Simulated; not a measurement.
Program: an electronic-structure code.

The input (input.yaml):

```yaml
crystal:
  periodic: [false, false, false]
  atoms:
    - { symbol: B, position_ang: [0.0, 0.0, 0.06444] }
    - { symbol: "N", position_ang: [0.0, 0.0, 1.457327] }
    - { symbol: H, position_ang: [-0.84049, -0.109336, 2.015474] }
    - { symbol: H, position_ang: [0.84049, 0.109336, 2.015474] }
    - { symbol: H, position_ang: [1.04464, 0.13578, -0.516357] }
    - { symbol: H, position_ang: [-1.04464, -0.13578, -0.516357] }
magnetization:
  spin_polarized: true
  initial_magnetization: 1
basis:
  gaussian: { orbitals: def2-TZVP }
hamiltonian:
  xc: pbe
md:
  timestep: 0.5
  n_steps: 25
  ensemble: nve
  temperature: 1500.0
  initial_velocities: maxwell_boltzmann
  seed: 348372
  masses: [{ species: H, mass: 3.016 }]
```

Command:

```bash
$ dft run input.yaml --threads 2 --pin off --max-ram 3072MiB --backend cpu --events-out ev --progress --plain --runs-dir out
```

Task: What happens when this is run?

Result: The input was rejected before any iteration.

```
Error: a molecule whose nuclei and cores have a total charge of 16 cannot have a net charge of 0 together with 1 unpaired electrons
```

Run time: the PBE/def2-TZVP dynamics run behind this (6 atoms in its input) lasted 0.03 s of wall time on 2 threads of Arm Neoverse V1. The host was shared, so the time is rough. The program was a development build.
